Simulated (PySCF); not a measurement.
CH₄S. Atoms are numbered in the order given.

```xyz
6

C      0.0201     1.1476     0.0000
S     -0.0868    -0.6581     0.0000
H      0.5224     1.5158     0.8939
H     -1.0060     1.5162     0.0000
H      0.5224     1.5158    -0.8939
H      1.2289    -0.9035     0.0000
```
Charge 0, spin multiplicity 1.

Coordinates come from a ωB97X-D3(BJ)/def2-TZVP optimisation.

Computed with PySCF with r2SCAN/def2-TZVPD.

Atomic charges (e):

```json
[
 {"atom": "C1", "IAO": "-0.52", "meta-Löwdin": "-0.41"},
 {"atom": "S2", "IAO": "-0.07", "meta-Löwdin": "-0.09"},
 {"atom": "H3", "IAO": "0.16", "meta-Löwdin": "0.13"},
 {"atom": "H4", "IAO": "0.17", "meta-Löwdin": "0.14"},
 {"atom": "H5", "IAO": "0.16", "meta-Löwdin": "0.13"},
 {"atom": "H6", "IAO": "0.09", "meta-Löwdin": "0.09"}
]
```
